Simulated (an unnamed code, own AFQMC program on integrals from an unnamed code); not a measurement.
# C2H8AlClN, doublet: AFQMC among the cluster methods

```yaml
atoms:
  - { symbol: C, position_ang: [-1.3003, -0.0082, -1.2214] }
  - { symbol: N, position_ang: [-0.1307, 0.8410, -0.9448] }
  - { symbol: Al, position_ang: [0.7030, 0.6245, 0.9534] }
  - { symbol: C, position_ang: [0.9598, -1.3305, 1.1154] }
  - { symbol: Cl, position_ang: [-1.0532, 1.4028, 1.9868] }
  - { symbol: H, position_ang: [-2.0382, 0.1559, -0.4245] }
  - { symbol: H, position_ang: [-1.7561, 0.2136, -2.1986] }
  - { symbol: H, position_ang: [-0.9940, -1.0622, -1.1967] }
  - { symbol: H, position_ang: [-0.3966, 1.8273, -0.9976] }
  - { symbol: H, position_ang: [0.5922, 0.7073, -1.6553] }
  - { symbol: H, position_ang: [0.0001, -1.8768, 1.1177] }
  - { symbol: H, position_ang: [1.4689, -1.5704, 2.0633] }
  - { symbol: H, position_ang: [1.5898, -1.7392, 0.3062] }
```

Basis def2-SVP. Only valence electrons are correlated. The unnamed code and our own AFQMC program on the same integrals; the CISD trial comes from CCSD amplitudes, and released means the phaseless constraint is let go. ± is one standard error of the sampling.

Determinant: UHF, the one that the program's search chose, which needn't be the lowest solution. The geometry is a PBE0/def2-SVP stationary point of this or a neighbouring charge and spin state.

No full CI on the walks' own integrals is used here. The released AFQMC energy serves as the reference, which it does only where one determinant dominates, the energy is flat over the last release times and near the phaseless one (40 meV or 2 meV an electron, half that with transition metals). On small molecules, where full CI could be run and the noise was under 10 meV, such values lay within 10 meV of it in 19 cases of 20, a flattering rate, since the rule was set on those same cases; what remains of the bias isn't in the error bar.

Cautions: the released value is read at 0.90 1/Eh with a noise of 21 meV, more than in the cases checked (meV from the phaseless value at times in 1/Eh: -5 ± 15 at 0.21, -4 ± 12 at 0.42, -2 ± 17 at 0.63, -17 ± 21 at 0.90).

```
T1 diagnostic                               : 0.0095
weight of the determinant in the CISD state : 0.781
⟨S²⟩ of the determinant                     : 0.752
size of the correlated space                : 31 electrons in 105 orbitals
```

Reference: AFQMC with the constraint released, correlation energy -20.093 ± 0.021 eV.

```json
{"level": "HF", "E − E(reference) (kJ/mol)": "1938.7 ± 2.1", "share of correlation (%)": "0.00"}
{"level": "MP2", "E − E(reference) (kJ/mol)": "218.0 ± 2.1", "share of correlation (%)": "88.76"}
{"level": "CCSD", "E − E(reference) (kJ/mol)": "54.7 ± 2.1", "share of correlation (%)": "97.18"}
{"level": "CCSD(T)", "E − E(reference) (kJ/mol)": "7.3 ± 2.1", "share of correlation (%)": "99.62"}
{"level": "ph-AFQMC/CISD", "E − E(reference) (kJ/mol)": "1.7 ± 2.3", "share of correlation (%)": "99.91"}
```

Released energies are given only where the last usable release times agree within the noise; a slower fall can still hide under it.

Wall-clock times with 13 atoms in the input: CCSD(T)/def2-SVP in the unnamed code, 13 s on one NVIDIA H100 GPU, with one thread of AMD EPYC 7R13 (Zen 3). The times give a sense of scale. The hosts and some GPUs were shared, so the times are rough. The unnamed code was a development build.
